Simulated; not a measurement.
Input for the program: R-PBE/def2-TZVPPD on CHN (SMILES C#N) with ghost functions, monomers drawn apart or pushed together. Files ending in .json are basis or fitting sets from the Basis Set Exchange.

Input:
```yaml
crystal:
  periodic: [false, false, false]
  atoms:
    - {symbol: C, position_ang: [-0.23069944, -0.27851174, 3.27483392]}
    - {symbol: N, position_ang: [-0.27963572, -0.36528161, 4.41756988]}
    - {symbol: H, position_ang: [-0.18464695, -0.20027629, 2.20148450]}
basis:
  gaussian:
    orbitals: def2-TZVPPD.json
    ghost_atoms:
      - {symbol: O, position_ang: [-0.08341499, -0.07770817, -0.10327484]}
      - {symbol: H, position_ang: [0.70905031, -0.23245263, -0.62766798]}
      - {symbol: H, position_ang: [-0.82821435, -0.23088250, -0.69383275]}
hamiltonian:
  xc: {name: PBE}
scf: {lower_state_search: off}
```

The head of its log:

```
WARN dft: RAYON_NUM_THREADS=1 ignored (pool sized by the plan → 1); use --threads N
Functional definition: PBE
these checks for a lower state are left out or cut short: stability, starts, cluster_reference, orbital_swaps, neighbouring_geometries, increment
integrals: 0.04 GiB planned
698 factors; their error is unknown
mean field: 0.43 GiB planned
mean field evaluation 1: about -2535.4382 eV, gradient 4.7e1 eV
mean field evaluation 2: about -2519.2008 eV, gradient 9.2e1 eV
```

**Question.** Give the final energy of this run.

**Answer.** -93.3477 hartree.
